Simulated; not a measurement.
**Nudged elastic band run: CH8OSi**

Input:

```yaml
crystal:
  periodic: [false, false, false]
  atoms:
    - { symbol: Si, position_ang: [0.444002, 0.058026, 0.101409] }
    - { symbol: C, position_ang: [0.322029, -0.042672, 1.982965] }
    - { symbol: H, position_ang: [-0.737089, 0.008686, 2.272477] }
    - { symbol: H, position_ang: [0.748636, -0.986107, 2.359747] }
    - { symbol: H, position_ang: [0.860701, 0.790504, 2.461984] }
    - { symbol: H, position_ang: [1.88132, -0.050701, -0.305785] }
    - { symbol: H, position_ang: [-0.070726, 1.357513, -0.414164] }
    - { symbol: H, position_ang: [-0.28457, -1.070602, -0.547107] }
    - { symbol: O, position_ang: [-2.72401, 0.212267, 0.694683] }
    - { symbol: H, position_ang: [-2.939236, -0.688125, 0.97403] }
    - { symbol: H, position_ang: [-3.065557, 0.763211, 1.412063] }
basis:
  gaussian: { orbitals: def2-SVP }
hamiltonian:
  xc: b3lyp
  dispersion: d4
neb:
  order_check: false
  images: 9
  f_tol: 0.05
  max_iterations: 60
  max_displacement: 0.02
  optimiser: fire
  final_atoms:
    - { symbol: Si, position_ang: [-0.33009109, 0.1920876, -1.06251878] }
    - { symbol: C, position_ang: [-0.3142247, -0.17810287, 3.20744228] }
    - { symbol: H, position_ang: [-1.1343203, -0.37407685, 3.91481589] }
    - { symbol: H, position_ang: [0.21759428, -1.11779772, 2.9967796] }
    - { symbol: H, position_ang: [0.38610864, 0.5421099, 3.65594972] }
    - { symbol: H, position_ang: [0.72516199, 1.23810094, -1.09065107] }
    - { symbol: H, position_ang: [-0.86897493, -0.0084444, -2.44372633] }
    - { symbol: H, position_ang: [0.24615151, -1.10818821, -0.60189524] }
    - { symbol: O, position_ang: [-1.51134399, 0.75426872, -0.01734915] }
    - { symbol: H, position_ang: [-2.26238059, 0.17498706, 0.1603358] }
    - { symbol: H, position_ang: [-0.71818083, 0.23705581, 2.27311929] }
  initial_path:
    images:
      - { positions_ang: [[0.444002, 0.058026, 0.101409], [0.322029, -0.042672, 1.982965], [-0.737089, 0.008686, 2.272477], [0.748636, -0.986107, 2.359747], [0.860701, 0.790504, 2.461984], [1.88132, -0.050701, -0.305785], [-0.070726, 1.357513, -0.414164], [-0.28457, -1.070602, -0.547107], [-2.72401, 0.212267, 0.694683], [-2.939236, -0.688125, 0.97403], [-3.065557, 0.763211, 1.412063]] }
      - { positions_ang: [[0.35508084, 0.04419774, 0.0811497], [0.2575605, -0.03442601, 2.03039028], [-0.7904532, -0.05217737, 2.33638321], [0.75046042, -0.93310987, 2.40652394], [0.73763216, 0.83585704, 2.48681198], [1.78025791, -0.04688956, -0.34186454], [-0.1910559, 1.3234592, -0.42957639], [-0.36850325, -1.09554567, -0.53385362], [-2.54790694, 0.24130918, 0.68035706], [-2.85091826, -0.58901505, 0.7962101], [-2.69665429, 0.65834038, 1.4797703]] }
      - { positions_ang: [[0.26615969, 0.03036948, 0.06089039], [0.19309201, -0.02618002, 2.07781556], [-0.84381741, -0.11304074, 2.40028941], [0.75228485, -0.88011275, 2.45330087], [0.61456332, 0.88121009, 2.51163996], [1.67919582, -0.04307813, -0.37794408], [-0.3113858, 1.28940539, -0.44498879], [-0.4524365, -1.12048934, -0.52060025], [-2.37180388, 0.27035136, 0.66603112], [-2.76260051, -0.48990509, 0.6183902], [-2.32775159, 0.55346976, 1.5474776]] }
      - { positions_ang: [[0.17723853, 0.01654122, 0.04063109], [0.12862351, -0.01793403, 2.12524084], [-0.89718161, -0.17390412, 2.46419562], [0.75410927, -0.82711562, 2.50007781], [0.49149448, 0.92656313, 2.53646794], [1.57813373, -0.03926669, -0.41402362], [-0.43171569, 1.25535159, -0.46040118], [-0.53636975, -1.14543302, -0.50734687], [-2.19570083, 0.29939354, 0.65170519], [-2.67428277, -0.39079514, 0.44057029], [-1.95884888, 0.44859914, 1.6151849]] }
      - { positions_ang: [[0.08831738, 0.00271296, 0.02037179], [0.06415501, -0.00968805, 2.17266611], [-0.95054582, -0.23476749, 2.52810183], [0.7559337, -0.7741185, 2.54685475], [0.36842564, 0.97191617, 2.56129592], [1.47707164, -0.03545526, -0.45010316], [-0.55204559, 1.22129779, -0.47581358], [-0.620303, -1.17037669, -0.4940935], [-2.01959777, 0.32843572, 0.63737925], [-2.58596503, -0.29168518, 0.26275039], [-1.58994617, 0.34372852, 1.6828922]] }
      - { positions_ang: [[-0.00060378, -0.0111153, 0.00011249], [-0.00031348, -0.00144206, 2.22009139], [-1.00391002, -0.29563086, 2.59200803], [0.75775812, -0.72112137, 2.59363168], [0.2453568, 1.01726921, 2.5861239], [1.37600955, -0.03164382, -0.4861827], [-0.67237549, 1.18724399, -0.49122597], [-0.70423624, -1.19532036, -0.48084012], [-1.84349471, 0.3574779, 0.62305331], [-2.49764728, -0.19257523, 0.08493049], [-1.22104346, 0.2388579, 1.75059949]] }
      - { positions_ang: [[-0.06650124, 0.02952528, -0.21241377], [-0.06309573, -0.03677422, 2.41756157], [-1.02999208, -0.31132006, 2.8565696], [0.64972535, -0.80045664, 2.67426127], [0.27350717, 0.92223735, 2.80008906], [1.24584004, 0.22230513, -0.60707637], [-0.71169538, 0.94810631, -0.88172604], [-0.51415869, -1.17789393, -0.50505114], [-1.77706457, 0.43683607, 0.49497282], [-2.45059395, -0.11906277, 0.10001155], [-1.12047094, 0.23849748, 1.85510345]] }
      - { positions_ang: [[-0.1323987, 0.07016586, -0.42494002], [-0.12587797, -0.07210638, 2.61503175], [-1.05607413, -0.32700926, 3.12113118], [0.54169258, -0.87979191, 2.75489085], [0.30165754, 0.82720549, 3.01405423], [1.11567053, 0.47625408, -0.72797005], [-0.75101527, 0.70896863, -1.27222611], [-0.32408114, -1.1604675, -0.52926217], [-1.71063442, 0.51619423, 0.36689232], [-2.40354061, -0.04555032, 0.11509261], [-1.01989841, 0.23813706, 1.95960741]] }
      - { positions_ang: [[-0.19829616, 0.11080644, -0.63746627], [-0.18866021, -0.10743854, 2.81250192], [-1.08215619, -0.34269845, 3.38569275], [0.43365982, -0.95912718, 2.83552043], [0.32980791, 0.73217363, 3.22801939], [0.98550101, 0.73020304, -0.84886372], [-0.79033515, 0.46983096, -1.66272618], [-0.13400359, -1.14304107, -0.55347319], [-1.64420428, 0.59555239, 0.23881183], [-2.35648727, 0.02796214, 0.13017367], [-0.91932588, 0.23777664, 2.06411137]] }
      - { positions_ang: [[-0.26419363, 0.15144702, -0.84999253], [-0.25144246, -0.1427707, 3.0099721], [-1.10823824, -0.35838765, 3.65025432], [0.32562705, -1.03846245, 2.91615002], [0.35795827, 0.63714177, 3.44198456], [0.8553315, 0.98415199, -0.9697574], [-0.82965504, 0.23069328, -2.05322626], [0.05607396, -1.12561464, -0.57768422], [-1.57777413, 0.67491056, 0.11073134], [-2.30943393, 0.1014746, 0.14525474], [-0.81875336, 0.23741623, 2.16861533]] }
      - { positions_ang: [[-0.33009109, 0.1920876, -1.06251878], [-0.3142247, -0.17810287, 3.20744228], [-1.1343203, -0.37407685, 3.91481589], [0.21759428, -1.11779772, 2.9967796], [0.38610864, 0.5421099, 3.65594972], [0.72516199, 1.23810094, -1.09065107], [-0.86897493, -0.0084444, -2.44372633], [0.24615151, -1.10818821, -0.60189524], [-1.51134399, 0.75426872, -0.01734915], [-2.26238059, 0.17498706, 0.1603358], [-0.71818083, 0.23705581, 2.27311929]] }
```

Command:

```bash
$ dft run input.yaml --threads 2 --pin off --max-ram 3072MiB --backend cpu --events-out ev --progress --plain --runs-dir out
```

Output, in part (warnings, iteration lines):

```
NEB end point (image 0): max|allowed force component| = 3.638e-3 eV/Å (the criterion of neb.relax_end_points is 1.000e-2)
NEB end point (image 10): max|allowed force component| = 2.697e-2 eV/Å (the criterion of neb.relax_end_points is 1.000e-2)
NEB iter   1: max|band force component| = 7.453e0 eV/Å  barrier→ = 5.2545 eV  barrier← = 6.1158 eV  Δτ_max = 0.0200 Å  (257 SCF iters)
NEB iter   2: max|band force component| = 6.430e0 eV/Å  barrier→ = 5.0250 eV  barrier← = 5.8863 eV  Δτ_max = 0.0200 Å  (214 SCF iters)
NEB iter   3: max|band force component| = 5.478e0 eV/Å  barrier→ = 4.7956 eV  barrier← = 5.6568 eV  Δτ_max = 0.0200 Å  (214 SCF iters)
NEB iter   4: max|band force component| = 4.607e0 eV/Å  barrier→ = 4.5686 eV  barrier← = 5.4298 eV  Δτ_max = 0.0200 Å  (214 SCF iters)
NEB iter   5: max|band force component| = 3.823e0 eV/Å  barrier→ = 4.3465 eV  barrier← = 5.2077 eV  Δτ_max = 0.0200 Å  (213 SCF iters)
NEB iter   6: max|band force component| = 3.128e0 eV/Å  barrier→ = 4.1317 eV  barrier← = 4.9930 eV  Δτ_max = 0.0200 Å  (215 SCF iters)
NEB iter   7: max|band force component| = 2.680e0 eV/Å  barrier→ = 3.9267 eV  barrier← = 4.7879 eV  Δτ_max = 0.0200 Å  (216 SCF iters)
NEB iter   8: max|band force component| = 2.669e0 eV/Å  barrier→ = 3.7434 eV  barrier← = 4.6047 eV  Δτ_max = 0.0200 Å  (211 SCF iters)
NEB iter   9: max|band force component| = 2.643e0 eV/Å  barrier→ = 3.5901 eV  barrier← = 4.4513 eV  Δτ_max = 0.0200 Å  (211 SCF iters)
NEB iter  10: max|band force component| = 2.600e0 eV/Å  barrier→ = 3.4579 eV  barrier← = 4.3192 eV  Δτ_max = 0.0200 Å  (205 SCF iters)
NEB iter  11: max|band force component| = 2.537e0 eV/Å  barrier→ = 3.3406 eV  barrier← = 4.2019 eV  Δτ_max = 0.0200 Å  (202 SCF iters)
NEB iter  12: max|band force component| = 2.457e0 eV/Å  barrier→ = 3.2397 eV  barrier← = 4.1009 eV  Δτ_max = 0.0200 Å  (202 SCF iters)
NEB iter  13: max|band force component| = 2.363e0 eV/Å  barrier→ = 3.1511 eV  barrier← = 4.0124 eV  Δτ_max = 0.0200 Å  (201 SCF iters)
NEB iter  14: max|band force component| = 2.260e0 eV/Å  barrier→ = 3.0719 eV  barrier← = 3.9331 eV  Δτ_max = 0.0200 Å  (204 SCF iters)
NEB iter  15: max|band force component| = 2.152e0 eV/Å  barrier→ = 2.9994 eV  barrier← = 3.8607 eV  Δτ_max = 0.0200 Å  (203 SCF iters)
NEB iter  16: max|band force component| = 2.042e0 eV/Å  barrier→ = 2.9319 eV  barrier← = 3.7932 eV  Δτ_max = 0.0200 Å  (203 SCF iters)
NEB iter  17: max|band force component| = 1.930e0 eV/Å  barrier→ = 2.8677 eV  barrier← = 3.7289 eV  Δτ_max = 0.0200 Å  (203 SCF iters)
NEB iter  18: max|band force component| = 1.816e0 eV/Å  barrier→ = 2.8054 eV  barrier← = 3.6667 eV  Δτ_max = 0.0200 Å  (201 SCF iters)
NEB iter  19: max|band force component| = 1.700e0 eV/Å  barrier→ = 2.7438 eV  barrier← = 3.6051 eV  Δτ_max = 0.0200 Å  (198 SCF iters)
NEB iter  20: max|band force component| = 1.581e0 eV/Å  barrier→ = 2.6818 eV  barrier← = 3.5430 eV  Δτ_max = 0.0200 Å  (199 SCF iters)
NEB iter  21: max|band force component| = 1.460e0 eV/Å  barrier→ = 2.6182 eV  barrier← = 3.4794 eV  Δτ_max = 0.0200 Å  (203 SCF iters)
NEB iter  22: max|band force component| = 1.397e0 eV/Å  barrier→ = 2.5527 eV  barrier← = 3.4139 eV  Δτ_max = 0.0200 Å  (203 SCF iters)
NEB iter  23: max|band force component| = 1.347e0 eV/Å  barrier→ = 2.4874 eV  barrier← = 3.3487 eV  Δτ_max = 0.0200 Å  (203 SCF iters)
NEB iter  24: max|band force component| = 1.299e0 eV/Å  barrier→ = 2.4223 eV  barrier← = 3.2835 eV  Δτ_max = 0.0198 Å  (203 SCF iters)
NEB iter  25: max|band force component| = 1.252e0 eV/Å  barrier→ = 2.3580 eV  barrier← = 3.2193 eV  Δτ_max = 0.0200 Å  (202 SCF iters)
NEB iter  26: max|band force component| = 1.205e0 eV/Å  barrier→ = 2.2933 eV  barrier← = 3.1545 eV  Δτ_max = 0.0185 Å  (199 SCF iters)
NEB iter  27: max|band force component| = 1.164e0 eV/Å  barrier→ = 2.2340 eV  barrier← = 3.0952 eV  Δτ_max = 0.0200 Å  (190 SCF iters)
NEB iter  28: max|band force component| = 1.120e0 eV/Å  barrier→ = 2.1704 eV  barrier← = 3.0316 eV  Δτ_max = 0.0173 Å  (198 SCF iters)
NEB iter  29: max|band force component| = 1.083e0 eV/Å  barrier→ = 2.1163 eV  barrier← = 2.9776 eV  Δτ_max = 0.0200 Å  (190 SCF iters)
NEB iter  30: max|band force component| = 1.040e0 eV/Å  barrier→ = 2.0546 eV  barrier← = 2.9158 eV  Δτ_max = 0.0162 Å  (197 SCF iters)
NEB iter  31: max|band force component| = 1.007e0 eV/Å  barrier→ = 2.0057 eV  barrier← = 2.8669 eV  Δτ_max = 0.0200 Å  (187 SCF iters)
NEB iter  32: max|band force component| = 9.655e-1 eV/Å  barrier→ = 1.9508 eV  barrier← = 2.8120 eV  Δτ_max = 0.0152 Å  (196 SCF iters)
NEB iter  33: max|band force component| = 9.352e-1 eV/Å  barrier→ = 1.9493 eV  barrier← = 2.8106 eV  Δτ_max = 0.0200 Å  (185 SCF iters)
NEB iter  34: max|band force component| = 8.950e-1 eV/Å  barrier→ = 1.9480 eV  barrier← = 2.8092 eV  Δτ_max = 0.0142 Å  (196 SCF iters)
NEB iter  35: max|band force component| = 8.679e-1 eV/Å  barrier→ = 1.9474 eV  barrier← = 2.8086 eV  Δτ_max = 0.0200 Å  (186 SCF iters)
NEB iter  36: max|band force component| = 8.291e-1 eV/Å  barrier→ = 1.9471 eV  barrier← = 2.8083 eV  Δτ_max = 0.0133 Å  (197 SCF iters)
NEB iter  37: max|band force component| = 8.046e-1 eV/Å  barrier→ = 1.9473 eV  barrier← = 2.8085 eV  Δτ_max = 0.0200 Å  (185 SCF iters)
NEB iter  38: max|band force component| = 7.671e-1 eV/Å  barrier→ = 1.9481 eV  barrier← = 2.8094 eV  Δτ_max = 0.0124 Å  (196 SCF iters)
NEB iter  39: max|band force component| = 7.449e-1 eV/Å  barrier→ = 1.9490 eV  barrier← = 2.8102 eV  Δτ_max = 0.0200 Å  (186 SCF iters)
NEB iter  40: max|band force component| = 7.082e-1 eV/Å  barrier→ = 1.9510 eV  barrier← = 2.8122 eV  Δτ_max = 0.0115 Å  (198 SCF iters)
NEB iter  41: max|band force component| = 6.880e-1 eV/Å  barrier→ = 1.9525 eV  barrier← = 2.8137 eV  Δτ_max = 0.0200 Å  (186 SCF iters)
NEB iter  42: max|band force component| = 6.521e-1 eV/Å  barrier→ = 1.9556 eV  barrier← = 2.8168 eV  Δτ_max = 0.0108 Å  (198 SCF iters)
NEB iter  43: max|band force component| = 6.336e-1 eV/Å  barrier→ = 1.9576 eV  barrier← = 2.8189 eV  Δτ_max = 0.0200 Å  (184 SCF iters)
NEB iter  44: max|band force component| = 5.982e-1 eV/Å  barrier→ = 1.9619 eV  barrier← = 2.8231 eV  Δτ_max = 0.0100 Å  (192 SCF iters)
NEB iter  45: max|band force component| = 5.814e-1 eV/Å  barrier→ = 1.9644 eV  barrier← = 2.8256 eV  Δτ_max = 0.0197 Å  (185 SCF iters)
NEB iter  46: max|band force component| = 5.469e-1 eV/Å  barrier→ = 1.9697 eV  barrier← = 2.8310 eV  Δτ_max = 0.0200 Å  (198 SCF iters)
NEB iter  47: max|band force component| = 5.110e-1 eV/Å  barrier→ = 1.9757 eV  barrier← = 2.8370 eV  Δτ_max = 0.0088 Å  (198 SCF iters)
NEB iter  48: max|band force component| = 8.219e-1 eV/Å  barrier→ = 1.9787 eV  barrier← = 2.8400 eV  CI = image 5  Δτ_max = 0.0187 Å  (185 SCF iters)
NEB iter  49: max|band force component| = 7.625e-1 eV/Å  barrier→ = 2.0198 eV  barrier← = 2.8810 eV  CI = image 5  Δτ_max = 0.0200 Å  (194 SCF iters)
NEB iter  50: max|band force component| = 6.872e-1 eV/Å  barrier→ = 2.0670 eV  barrier← = 2.9283 eV  CI = image 5  Δτ_max = 0.0108 Å  (194 SCF iters)
NEB iter  51: max|band force component| = 6.393e-1 eV/Å  barrier→ = 2.0928 eV  barrier← = 2.9540 eV  CI = image 5  Δτ_max = 0.0200 Å  (189 SCF iters)
NEB iter  52: max|band force component| = 5.509e-1 eV/Å  barrier→ = 2.1346 eV  barrier← = 2.9958 eV  CI = image 5  Δτ_max = 0.0093 Å  (191 SCF iters)
NEB iter  53: max|band force component| = 5.069e-1 eV/Å  barrier→ = 2.1500 eV  barrier← = 3.0113 eV  CI = image 5  Δτ_max = 0.0180 Å  (190 SCF iters)
NEB iter  54: max|band force component| = 4.424e-1 eV/Å  barrier→ = 2.1748 eV  barrier← = 3.0360 eV  CI = image 5  Δτ_max = 0.0200 Å  (194 SCF iters)
NEB iter  55: max|band force component| = 4.178e-1 eV/Å  barrier→ = 2.1935 eV  barrier← = 3.0547 eV  CI = image 5  Δτ_max = 0.0081 Å  (200 SCF iters)
NEB iter  56: max|band force component| = 4.101e-1 eV/Å  barrier→ = 2.1957 eV  barrier← = 3.0569 eV  CI = image 5  Δτ_max = 0.0159 Å  (184 SCF iters)
NEB iter  57: max|band force component| = 3.938e-1 eV/Å  barrier→ = 2.1976 eV  barrier← = 3.0588 eV  CI = image 5  Δτ_max = 0.0200 Å  (197 SCF iters)
NEB iter  58: max|band force component| = 3.696e-1 eV/Å  barrier→ = 2.1956 eV  barrier← = 3.0569 eV  CI = image 5  Δτ_max = 0.0069 Å  (201 SCF iters)
NEB iter  59: max|band force component| = 3.536e-1 eV/Å  barrier→ = 2.1931 eV  barrier← = 3.0543 eV  CI = image 5  Δτ_max = 0.0135 Å  (181 SCF iters)
NEB iter  60: max|band force component| = 3.218e-1 eV/Å  barrier→ = 2.1875 eV  barrier← = 3.0487 eV  CI = image 5  Δτ_max = 0.0195 Å  (191 SCF iters)
Error: NEB band did not converge after 60 iterations: max|band force component| = 3.22e-1 eV/Å (threshold 5.0e-2); raise `neb.max_iterations` in a new run, which can start from the last band evaluated (`neb.initial_path`, with `crystal.atoms` and `neb.final_atoms` set to its first and last images), …
```

It did not converge within its limit. The band didn't meet its force threshold, so its energies are provisional: the largest band force was still 0.32 eV/Å, and over the last iterations the top stayed at 2.20 eV. The orbitals stay closed-shell, which can raise the energy where a bond breaks towards radicals; this wasn't checked here.

Final band (atoms are numbered from 1 in the order of the input):

```json
{"image": "0", "path coordinate (Å)": "0.00", "energy (kJ/mol)": "0.0", "Si1–C2 (Å)": "1.89", "O9–H11 (Å)": "0.97", "Si1–O9 (Å)": "3.23"}
{"image": "1", "path coordinate (Å)": "0.57", "energy (kJ/mol)": "2.3", "Si1–C2 (Å)": "1.89", "O9–H11 (Å)": "0.97", "Si1–O9 (Å)": "3.02"}
{"image": "2", "path coordinate (Å)": "1.16", "energy (kJ/mol)": "9.4", "Si1–C2 (Å)": "1.90", "O9–H11 (Å)": "0.97", "Si1–O9 (Å)": "2.89"}
{"image": "3", "path coordinate (Å)": "1.79", "energy (kJ/mol)": "28.1", "Si1–C2 (Å)": "1.93", "O9–H11 (Å)": "0.97", "Si1–O9 (Å)": "2.70"}
{"image": "4", "path coordinate (Å)": "2.48", "energy (kJ/mol)": "98.1", "Si1–C2 (Å)": "2.05", "O9–H11 (Å)": "0.98", "Si1–O9 (Å)": "2.29"}
{"image": "5", "path coordinate (Å)": "3.26", "energy (kJ/mol)": "211.1", "Si1–C2 (Å)": "2.41", "O9–H11 (Å)": "1.15", "Si1–O9 (Å)": "1.91"}
{"image": "6", "path coordinate (Å)": "3.93", "energy (kJ/mol)": "58.5", "Si1–C2 (Å)": "2.79", "O9–H11 (Å)": "1.65", "Si1–O9 (Å)": "1.74"}
{"image": "7", "path coordinate (Å)": "4.70", "energy (kJ/mol)": "-40.4", "Si1–C2 (Å)": "3.27", "O9–H11 (Å)": "1.88", "Si1–O9 (Å)": "1.69"}
{"image": "8", "path coordinate (Å)": "5.57", "energy (kJ/mol)": "-68.8", "Si1–C2 (Å)": "3.59", "O9–H11 (Å)": "1.99", "Si1–O9 (Å)": "1.68"}
{"image": "9", "path coordinate (Å)": "6.45", "energy (kJ/mol)": "-79.3", "Si1–C2 (Å)": "3.90", "O9–H11 (Å)": "2.16", "Si1–O9 (Å)": "1.67"}
{"image": "10", "path coordinate (Å)": "7.32", "energy (kJ/mol)": "-83.1", "Si1–C2 (Å)": "4.29", "O9–H11 (Å)": "2.48", "Si1–O9 (Å)": "1.67"}
```

Time of the run: 10 min on 2 threads of AMD EPYC 7B13 (Zen 3), on a shared host, peak memory 0.18 GiB.
